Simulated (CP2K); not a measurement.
**wB97X/6-31G(d) (spherical functions) run of C4H8O (butyraldehyde)**

What is the energy change on altering one bond length of C4H8O (butyraldehyde) at wB97X/6-31G* (spherical functions)? 

Program for the calculation: CP2K 2026.2.

### 1 The structure to begin with

The species is C4H8O (13 atoms), meant as a singlet with charge 0. As SMILES, `CCCC=O`. Geometry: relaxed at PBE0-D4/def2-TZVP. This is one conformer, not always the lowest.

Bond lengths: C1–C2 1.520 Å, C2–C3 1.518 Å, C3–C4 1.499 Å, C4–O5 1.201 Å, C1–H6 1.092 Å, C1–H7 1.094 Å, C1–H8 1.091 Å, C2–H9 1.094 Å, C2–H10 1.094 Å, C3–H11 1.099 Å, C3–H12 1.099 Å, C4–H13 1.113 Å. Some angles: C1–C2–C3 113.0°, C2–C3–C4 115.1°, C3–C4–O5 125.2°, C1–C2–H9 109.7°, C1–C2–H10 109.6°, C3–C2–H9 108.7°, C3–C2–H10 108.7°, C2–C1–H6 111.1°, C2–C1–H7 111.1°, C2–C1–H8 111.1°.

### 2 A single-point energy at wB97X/6-31G(d) (spherical functions)

qs.inp

```
&GLOBAL
  PROJECT_NAME qs
  RUN_TYPE ENERGY
  PRINT_LEVEL MEDIUM
&END GLOBAL

&FORCE_EVAL
  METHOD QS
  &DFT
    BASIS_SET_FILE_NAME ./6_31gs.basis
    POTENTIAL_FILE_NAME POTENTIAL
    &QS
      METHOD GAPW
      EPS_DEFAULT 1.0E-10
    &END QS
    &MGRID
      CUTOFF 280
      REL_CUTOFF 50
      NGRIDS 4
    &END MGRID
    &POISSON
      PERIODIC NONE
      POISSON_SOLVER MULTIPOLE
    &END POISSON
    &SCF
      SCF_GUESS ATOMIC
      EPS_SCF 1.0E-07
      MAX_SCF 100
      ADDED_MOS 10
      &DIAGONALIZATION
        ALGORITHM STANDARD
      &END DIAGONALIZATION
      &MIXING
        METHOD DIRECT_P_MIXING
        ALPHA 0.4
      &END MIXING
    &END SCF
    &XC
      &XC_FUNCTIONAL
        &HYB_GGA_XC_WB97X
        &END HYB_GGA_XC_WB97X
      &END XC_FUNCTIONAL
      &HF
        FRACTION 1.0
        &SCREENING
          EPS_SCHWARZ 1.0E-10
        &END SCREENING
        &INTERACTION_POTENTIAL
          POTENTIAL_TYPE MIX_CL
          SCALE_COULOMB 0.157706
          SCALE_LONGRANGE 0.842294
          OMEGA 0.3
        &END INTERACTION_POTENTIAL
        &MEMORY
          MAX_MEMORY 1050
        &END MEMORY
      &END HF
    &END XC
    &PRINT
      &MOMENTS
        PERIODIC F
        REFERENCE COM
        MAX_MOMENT 1
      &END MOMENTS
      &MO ON
        ENERGIES T
        OCCUPATION_NUMBERS T
        NDIGITS 6
        &EACH
          QS_SCF 0
        &END EACH
        ADD_LAST NUMERIC
      &END MO
      &LOWDIN ON
      &END LOWDIN
      &HIRSHFELD OFF
      &END HIRSHFELD
    &END PRINT
  &END DFT
  &SUBSYS
    &CELL
      ABC 10.7 10 11.2
      PERIODIC NONE
    &END CELL
    &COORD
      C     -1.358800     0.247600     0.768800
      C      0.157400     0.343500     0.817500
      C      0.841700    -0.545800    -0.204400
      C      0.730100    -0.083300    -1.626300
      O      0.239700     0.954200    -1.979300
      H     -1.817000     0.888100     1.525300
      H     -1.694400    -0.776900     0.955600
      H     -1.740200     0.557700    -0.205500
      H      0.513100     0.070500     1.815300
      H      0.465500     1.378500     0.645000
      H      0.464500    -1.576800    -0.164500
      H      1.919000    -0.637400    -0.005700
      H      1.164600    -0.781200    -2.376600
    &END COORD
    &TOPOLOGY
      &CENTER_COORDINATES
      &END CENTER_COORDINATES
    &END TOPOLOGY
    &KIND C
      BASIS_SET 6-31Gs
      POTENTIAL ALL
      LEBEDEV_GRID 194
      RADIAL_GRID 100
    &END KIND
    &KIND O
      BASIS_SET 6-31Gs
      POTENTIAL ALL
      LEBEDEV_GRID 194
      RADIAL_GRID 100
    &END KIND
    &KIND H
      BASIS_SET 6-31Gs
      POTENTIAL ALL
      LEBEDEV_GRID 194
      RADIAL_GRID 100
    &END KIND
  &END SUBSYS
&END FORCE_EVAL
```

Launch:

```console
$ OMP_NUM_THREADS=1 cp2k.psmp -i qs.inp > qs.out 2>&1
```

Output:

```text
CP2K| version string:                                       CP2K version 2026.2
[...]
 GLOBAL| Method name                                                        CP2K
[...]
 GLOBAL| Run type                                                         ENERGY
[...]
 DFT| Spin restricted Kohn-Sham (RKS) calculation                            RKS
 DFT| Multiplicity                                                             1
[...]
 DFT| Charge                                                                   0
[...]
 FUNCTIONAL| HYB_GGA_XC_WB97X:
[...]
 QS| Method:                                                                GAPW
[...]
 QS| Density cutoff [a.u.]:                                                140.0
[...]
 QS| Relative density cutoff [a.u.]:                                        25.0
[...]
                             - Atoms:                                         13
[...]
                             - Spherical basis functions:                     86
[...]
 Number of electrons:                                                         40
[...]
     1 P_Mix/Diag. 0.40E+00    3.4     0.50410110      -233.7019651887 -2.34E+02
[...]
    19 DIIS/Diag.  0.19E-06    1.2     0.00000007      -232.3896381146 -8.53E-14
  *** SCF run converged in    19 steps ***
[...]
  Overlap energy of the core charge distribution:               0.00000860504054
  Self energy of the core charge distribution:               -200.64489837502853
  Core Hamiltonian energy:                                    -31.59495583478887
  Hartree energy:                                              72.60521276482473
  Exchange-correlation energy:                                 -8.03233068721909
  Hartree-Fock Exchange energy:                               -10.29200540176298
[...]
                     Mulliken Population Analysis
 #  Atom  Element  Kind  Atomic population                           Net charge
       1     C        1          6.484878                             -0.484878
       2     C        1          6.281432                             -0.281432
       3     C        1          6.392043                             -0.392043
       4     C        1          5.772532                              0.227468
       5     O        2          8.358006                             -0.358006
       6     H        3          0.837038                              0.162962
       7     H        3          0.851914                              0.148086
       8     H        3          0.821413                              0.178587
       9     H        3          0.846637                              0.153363
      10     H        3          0.828917                              0.171083
      11     H        3          0.827076                              0.172924
      12     H        3          0.817243                              0.182757
[...]
  Dipole moment [Debye]
    X=  0.9493964E+00 Y= -0.1962519E+01 Z=  0.1221763E+01  Total=      2.4991077
 ENERGY| Total FORCE_EVAL ( QS ) energy [hartree]           -232.389638114646914
[...]
```

It took 24 s on 1 thread of Arm Neoverse V2, shared host; peak memory 0.69 GiB.

### 3 The distorted shape

calc.inp

```
&FORCE_EVAL
 METHOD Quickstep
 &DFT
  BASIS_SET_FILE_NAME ./6_31gs.basis
  POTENTIAL_FILE_NAME POTENTIAL
  # Quickstep
  &QS
   METHOD GAPW
   EPS_DEFAULT 1.0E-10
  &END QS
  &MGRID
   CUTOFF 280
   REL_CUTOFF 50
   NGRIDS 4
  &END MGRID
  &POISSON
   PERIODIC NONE
   POISSON_SOLVER MULTIPOLE
  &END POISSON
  &SCF
   SCF_GUESS ATOMIC
   EPS_SCF 1.0E-07
   MAX_SCF 100
   ADDED_MOS 5
   &DIAGONALIZATION
    ALGORITHM STANDARD
   &END DIAGONALIZATION
   &MIXING
    METHOD DIRECT_P_MIXING
    ALPHA 0.4
   &END MIXING
  &END SCF
  # functional
  &XC
   &XC_FUNCTIONAL
    &HYB_GGA_XC_WB97X
    &END HYB_GGA_XC_WB97X
   &END XC_FUNCTIONAL
   # exact exchange
   &HF
    FRACTION 1.0
    &SCREENING
     EPS_SCHWARZ 1.0E-10
    &END SCREENING
    &INTERACTION_POTENTIAL
     POTENTIAL_TYPE MIX_CL
     SCALE_COULOMB 0.157706
     SCALE_LONGRANGE 0.842294
     OMEGA 0.3
    &END INTERACTION_POTENTIAL
    &MEMORY
     MAX_MEMORY 1050
    &END MEMORY
   &END HF
  &END XC
  # extra output
  &PRINT
   &MOMENTS
    PERIODIC F
    REFERENCE COM
    MAX_MOMENT 1
   &END MOMENTS
   &MO ON
    ENERGIES T
    OCCUPATION_NUMBERS T
    NDIGITS 6
    &EACH
     QS_SCF 0
    &END EACH
    ADD_LAST NUMERIC
   &END MO
   &LOWDIN ON
   &END LOWDIN
   &HIRSHFELD OFF
   &END HIRSHFELD
  &END PRINT
 &END DFT
 # atoms, cell and kinds
 &SUBSYS
  # vacuum box
  &CELL
   ABC 10.7 10.8 11.2
   PERIODIC NONE
  &END CELL
  &COORD
   SCALED T
   C    0.36824299   0.57029134   0.59370089
   C    0.50994393   0.57917097   0.59804911
   C    0.57389720   0.49682838   0.50680804
   C    0.56346729   0.53965245   0.37985268
   O    0.51763551   0.63571727   0.34833482
   H    0.32542056   0.62959690   0.66124554
   H    0.33687850   0.47543023   0.61037946
   H    0.33259813   0.59900431   0.50670982
   H    0.54318692   0.55389319   0.68713839
   H    0.53873832   0.67500431   0.58264732
   H    0.51044318   0.32499569   0.51322054
   H    0.67457944   0.48834690   0.52454911
   H    0.60407477   0.47503208   0.31286161
  &END COORD
  &KIND C
   BASIS_SET 6-31Gs
   POTENTIAL ALL
   LEBEDEV_GRID 194
   RADIAL_GRID 100
  &END KIND
  &KIND O
   BASIS_SET 6-31Gs
   POTENTIAL ALL
   LEBEDEV_GRID 194
   RADIAL_GRID 100
  &END KIND
  &KIND H
   BASIS_SET 6-31Gs
   POTENTIAL ALL
   LEBEDEV_GRID 194
   RADIAL_GRID 100
  &END KIND
 &END SUBSYS
&END FORCE_EVAL
&GLOBAL
 PROJECT_NAME calc
 RUN_TYPE ENERGY
 PRINT_LEVEL MEDIUM
&END GLOBAL
```

Launch:

```console
$ OMP_NUM_THREADS=1 cp2k.psmp calc.inp > calc.out
```

Output, cut to the lines that bear on the results:

```text
CP2K| version string:                                       CP2K version 2026.2
[...]
 GLOBAL| Method name                                                        CP2K
[...]
 GLOBAL| Run type                                                         ENERGY
[...]
 DFT| Spin restricted Kohn-Sham (RKS) calculation                            RKS
 DFT| Multiplicity                                                             1
[...]
 DFT| Charge                                                                   0
[...]
 FUNCTIONAL| HYB_GGA_XC_WB97X:
[...]
 QS| Method:                                                                GAPW
[...]
 QS| Density cutoff [a.u.]:                                                140.0
[...]
 QS| Relative density cutoff [a.u.]:                                        25.0
[...]
                             - Atoms:                                         13
[...]
                             - Spherical basis functions:                     86
[...]
 Number of electrons:                                                         40
[...]
     1 P_Mix/Diag. 0.40E+00    3.5     0.49837679      -233.3569872813 -2.33E+02
[...]
    19 DIIS/Diag.  0.16E-06    1.1     0.00000010      -232.2616432253 -2.84E-13
  *** SCF run converged in    19 steps ***
[...]
  Overlap energy of the core charge distribution:               0.00000790213618
  Self energy of the core charge distribution:               -200.64489837502853
  Core Hamiltonian energy:                                    -31.98113609558619
  Hartree energy:                                              72.96853230027456
  Exchange-correlation energy:                                 -7.90038838783748
  Hartree-Fock Exchange energy:                               -10.23542672024652
[...]
                     Mulliken Population Analysis
 #  Atom  Element  Kind  Atomic population                           Net charge
       1     C        1          6.477371                             -0.477371
       2     C        1          6.309544                             -0.309544
       3     C        1          6.206343                             -0.206343
       4     C        1          5.787522                              0.212478
[...]
  Dipole moment [Debye]
    X=  0.1125301E+01 Y= -0.9254188E+00 Z=  0.1239862E+01  Total=      1.9131027
 ENERGY| Total FORCE_EVAL ( QS ) energy [hartree]           -232.261643225296126
[...]
```

Run time: 24 s. Hardware: 1 thread of Arm Neoverse V2, shared host; peak memory 0.75 GiB.

### 4 Summary of results

Level: wB97X/6-31G* (spherical functions).

| quantity | value |
| --- | --- |
| first shape: total energy | -232.38964 Eh |
| first shape: dipole moment | 2.50 D |
| first shape: HOMO energy | -9.60 eV |
| first shape: LUMO energy | 2.23 eV |
| first shape: HOMO–LUMO gap | 11.83 eV |
| distorted shape: total energy | -232.26164 Eh |
| distorted shape: dipole moment | 1.91 D |
| distorted shape: HOMO energy | -9.81 eV |
| distorted shape: LUMO energy | -0.07 eV |
| distorted shape: HOMO–LUMO gap | 9.74 eV |
| energy change with the C3–H11 bond stretched from 1.099 to 1.977 Å | 3.483 eV |

With the C3–H11 bond stretched from 1.099 to 1.977 Å the energy rises by 3.48 eV (80 kcal/mol). The first shape isn't relaxed at this level, so the change isn't measured from a minimum. A restricted reference can't describe the breaking bond well at this length.
